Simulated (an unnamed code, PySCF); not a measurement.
Species: CHF$_{3}$, charge 0, singlet. CHF3 (SMILES FC(F)F).
B3LYP-D3(BJ)/def2-TZVP minimum from the unnamed code:
```
C
F 1 1.3402
F 1 1.3402 2 108.50
F 1 1.3402 2 108.50 3 117.69
H 1 1.0903 2 110.43 4 121.16
```
Charge 0, spin multiplicity 1.

Wanted: enthalpy of formation at 298 K (by atomisation, with ideal-gas terms from PySCF's Hessian at B3LYP-D3(BJ)/def2-TZVP and the atoms' measured values of the G2/97 table; no spin-orbit terms), in kcal/mol. Open shells are spin-unrestricted; no spin-orbit coupling. CBS(X,Y): correlation extrapolated as X^-3, Hartree-Fock from the larger set (Q,5: extrapolated as (X+1)exp(-9√X)). A bracket is a step between two methods taken in the basis named. The functionals are non-relativistic, so their misses hold any scalar relativity. Double hybrids freeze cores in their MP2 part. 'core' is core correlation in cc-pwCVTZ, 'X2C' scalar relativity in cc-pVTZ-DK, both at CCSD(T). For partners of very few electrons the exact lower level stands in for a higher one.

Measured: -166.3 kcal/mol, -695.9 kJ/mol (Active Thermochemical Tables 1.112 (ions: stationary electron), as tabulated in the package chemicals); atomic spin-orbit terms, which the calculations lack, would raise the computed values.

### Question
How far off this value is PBE/def2-TZVPD (unnamed code), in which direction, and which of these levels come nearer: r2SCAN/def2-TZVPD, B3LYP/def2-TZVPD, PBE0/def2-TZVPD, wB97M-V/def2-TZVPD, B2PLYP/def2-TZVPD, CCSD(T)/CBS(cc-pVQZ,cc-pV5Z) + core + X2C?

### Answer
PBE gives -187.0 kcal/mol, 20.7 kcal/mol below it. Errors of the others: r2SCAN/def2-TZVPD (unnamed code) -3.4; B3LYP/def2-TZVPD (unnamed code) 5.0; PBE0/def2-TZVPD (unnamed code) -0.6; wB97M-V/def2-TZVPD (unnamed code) -1.7; B2PLYP/def2-TZVPD (unnamed code) 4.6; CCSD(T)/CBS(cc-pVQZ,cc-pV5Z) + core + X2C (unnamed code) -1.9; CCSD(T)/CBS(cc-pVQZ,cc-pV5Z) + [CCSDT(Q) - CCSD(T)]/cc-pVDZ + core + X2C (unnamed code) -2.6 kcal/mol. Nearer than PBE: r2SCAN/def2-TZVPD, B3LYP/def2-TZVPD, PBE0/def2-TZVPD, wB97M-V/def2-TZVPD, B2PLYP/def2-TZVPD, CCSD(T)/CBS(cc-pVQZ,cc-pV5Z) + core + X2C, CCSD(T)/CBS(cc-pVQZ,cc-pV5Z) + [CCSDT(Q) - CCSD(T)]/cc-pVDZ + core + X2C. The highest level lies 2.6 kcal/mol below the tabulated value; the omitted spin-orbit terms of the carbon and the three fluorine atoms, which would raise every computed value, account for part of that.
